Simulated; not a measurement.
**CsCl-type CsAu**

Level of theory: r²SCAN+rVV10 (plane waves, PAW).

Numerical settings: plane-wave cutoff 560 eV, 8×8×8 k mesh, Fermi–Dirac smearing 0.01 eV, scalar-relativistic PAW data made under PBE.

Cell: relaxed at this level.

For CsCl-type CsAu, the band gap comes out as 1.19 eV and the smallest direct gap on the k points sampled comes out as 1.68 eV. The direct gap at Γ comes out as 6.61 eV and the lattice parameter a comes out as 4.190 Å.

Spin–orbit coupling is not included; with these elements it can move the gap by several tenths of an eV or more.

The program is a quantum-chemistry and plane-wave code.
